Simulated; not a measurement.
The gradient vanishes at this geometry of CH2Cl2 (point group C2v).

```xyz
5

C     -0.2344    -0.2344     0.0000
Cl     1.8450    -0.2233     0.0000
Cl    -0.2233     1.8450     0.0000
H     -1.3228    -0.0645     0.0000
H     -0.0645    -1.3228     0.0000
```
Charge 0, spin multiplicity 1.

Question: Is this stationary point a minimum or a saddle point for PBE/def2-TZVP, restricted as run? Give the evidence from the Hessian.

Answer: Saddle of order 2, 2070i, 489i cm⁻¹. Harmonic wavenumbers (cm⁻¹): 2070i, 489i, 262, 532, 988, 1086 (the lowest ones). The lowest imaginary mode moves mainly H4, H5. Stepping along it and relaxing lowers the energy by 512.4 kJ/mol: the bonds are kept, in a shape that is tetrahedral (that point against this one: C–Cl 1.78 against 2.08 Å; H–C–Cl angles differing by up to 63°), and the point group is then C2v (minimum).
